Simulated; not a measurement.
Rock-salt SrS, treated with Hartree–Fock (plane waves, PAW).

Run with plane-wave cutoff 460 eV, 8×8×8 k mesh, Fermi–Dirac smearing 0.01 eV, scalar-relativistic PAW data made under PBE.

Cell (relaxed at this level):

```
CELL_PARAMETERS angstrom
      0.00000     3.10662     3.10662
      3.10662     0.00000     3.10662
      3.10662     3.10662     0.00000
ATOMIC_POSITIONS crystal
  Sr 0.00000 0.00000 0.00000
  S  0.50000 0.50000 0.50000
```

Predict the band gap, Γ–Γ gap, bulk modulus and pressure derivative B′ of the bulk modulus.


- band gap = 9.76 eV (on the SCF k mesh)
- Γ–Γ gap = 10.49 eV
- bulk modulus = 46.7 GPa
- pressure derivative B′ of the bulk modulus = 4.3

Spin–orbit coupling is not included.

Static lattice: no zero-point or thermal effects.

Computing time: about 28 core-minutes (a rough figure).
